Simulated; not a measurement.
Input (B3LYP-D3(BJ)/def2-TZVP):

Input:
```yaml
crystal:
  periodic: [false, false, false]
  atoms:
    - {symbol: O, position_ang: [0.45270272, 0.38007503, -1.61373507]}
    - {symbol: C, position_ang: [0.20781606, -0.05046694, -0.60334480]}
    - {symbol: S, position_ang: [-0.10829120, -0.77117712, 0.80816155]}
    - {symbol: H, position_ang: [-0.54851707, 0.38444411, 1.37853223]}
basis:
  gaussian:
    orbitals: def2-TZVP
hamiltonian:
  xc: b3lyp
  dispersion: d3bj
total_charge: 1
relax: {f_tol: 0.002, max_steps: 150}
```

End of the output:

```
integrals: 0.02 GiB planned
646 factors; their error is unknown
mean field: 0.27 GiB planned
mean field evaluation 32: about -13928.4748 eV, gradient 1.2e-5 eV
mean field -13928.47477624 eV, -511.8620069675 hartree, gradient 1.2e-5 eV, S^2 0.000000; 0 other end points of the search recorded, 0 dependent functions left out
the calculation of the forces begins
reference -13928.47495528 eV, -511.8620135472 hartree; 15, 15 occupied and 90, 90 virtual orbitals, 646 factors
relax step   3: F+E_penalty+E_count = -13928.58661860 eV  Δ(F+E_penalty+E_count) = -7.760e-3 eV  max|allowed force component| = 8.022e-2 eV/Å  Δτ_max = 0.0152 Å  (32 SCF iters, accepted)
these checks for a lower state are left out or cut short: starts, cluster_reference, orbital_swaps, neighbouring_geometries, increment
integrals: 0.02 GiB planned
646 factors; their error is unknown
mean field: 0.27 GiB planned
mean field -13928.47486191 eV, -511.8620101160 hartree, gradient 1.1e-5 eV, S^2 0.000000; 0 other end points of the search recorded, 0 dependent functions left out
the calculation of the forces begins
reference -13928.47504097 eV, -511.8620166963 hartree; 15, 15 occupied and 90, 90 virtual orbitals, 646 factors
relax step   4: F+E_penalty+E_count = -13928.58668215 eV  Δ(F+E_penalty+E_count) = -6.355e-5 eV  max|allowed force component| = 1.470e-2 eV/Å  Δτ_max = 0.0011 Å  (33 SCF iters, accepted)
these checks for a lower state are left out or cut short: starts, cluster_reference, orbital_swaps, neighbouring_geometries, increment
integrals: 0.02 GiB planned
646 factors; their error is unknown
mean field: 0.27 GiB planned
mean field -13928.47486920 eV, -511.8620103838 hartree, gradient 1.1e-5 eV, S^2 0.000000; 0 other end points of the search recorded, 0 dependent functions left out
the calculation of the forces begins
reference -13928.47504823 eV, -511.8620169630 hartree; 15, 15 occupied and 90, 90 virtual orbitals, 646 factors
relax step   5: F+E_penalty+E_count = -13928.58670192 eV  Δ(F+E_penalty+E_count) = -1.978e-5 eV  max|allowed force component| = 2.785e-3 eV/Å  Δτ_max = 0.0023 Å  (32 SCF iters, accepted)
these checks for a lower state are left out or cut short: starts, cluster_reference, orbital_swaps, neighbouring_geometries, increment
integrals: 0.02 GiB planned
646 factors; their error is unknown
mean field: 0.27 GiB planned
mean field -13928.47487447 eV, -511.8620105775 hartree, gradient 1.3e-5 eV, S^2 0.000000; 0 other end points of the search recorded, 0 dependent functions left out
the calculation of the forces begins
reference -13928.47505351 eV, -511.8620171569 hartree; 15, 15 occupied and 90, 90 virtual orbitals, 646 factors
relax step   6: F+E_penalty+E_count = -13928.58670329 eV  Δ(F+E_penalty+E_count) = -1.362e-6 eV  max|allowed force component| = 9.850e-5 eV/Å  Δτ_max = 0.0006 Å  (23 SCF iters, accepted)
integrals: 0.02 GiB planned
646 factors; their error is unknown
mean field: 0.27 GiB planned
mean field evaluation 64: about -13928.4491 eV, gradient 2.8e-2 eV
mean field -13928.47487447 eV, -511.8620105775 hartree, gradient 1.3e-5 eV, S^2 0.000000; 1 other end points of the search recorded, 0 dependent functions left out
the calculation of the forces begins
reference -13928.47505351 eV, -511.8620171569 hartree; 15, 15 occupied and 90, 90 virtual orbitals, 646 factors
Total energy: -13928.58688232 eV, -511.8661267900 hartree
Atom 0 at     0.451054     0.389368    -1.614929 Å, force     0.000014    -0.000014    -0.000026 eV/Å
Atom 1 at     0.209247    -0.047193    -0.609533 Å, force    -0.000001    -0.000001    -0.000007 eV/Å
Atom 2 at    -0.112230    -0.788693     0.831187 Å, force     0.000038    -0.000070    -0.000065 eV/Å
Atom 3 at    -0.544361     0.389394     1.362890 Å, force    -0.000051     0.000085     0.000099 eV/Å
Dipole moment:    -0.148851     0.056591     0.408739 e Å
```
